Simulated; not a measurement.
Input for the program: RO-r2SCAN/cc-pVTZ on NH, 2S+1 = 3, a point of a bond scan (R = 1.042 Å).

Input:
```yaml
crystal:
  periodic: [false, false, false]
  atoms:
    - {symbol: N, position_ang: [-0.00000000, -0.00000000, -0.13023578]}
    - {symbol: H, position_ang: [0.00000000, 0.00000000, 0.91165048]}
basis:
  gaussian:
    orbitals: cc-pVTZ
    pivot_positions_ang: [[-0.00000000, -0.00000000, -0.13023578], [0.00000000, 0.00000000, 0.91165048]]
hamiltonian:
  xc: {name: r2SCAN}
magnetization: {spin_polarized: false, initial_magnetization: 2}
output: {orbitals: {seedname: ./end}}
```

The head of its log:

```
WARN dft: RAYON_NUM_THREADS=1 ignored (pool sized by the plan → 1); use --threads N
Functional definition: r2SCAN
integrals: 0.00 GiB planned
235 factors; their error is unknown
mean field: 0.08 GiB planned
mean field evaluation 1: about -1501.6008 eV, gradient 1.7e1 eV
mean field evaluation 2: about -1501.4948 eV, gradient 1.8e1 eV
```

Question: Give the final energy of this run.

Answer: -55.2075 hartree.
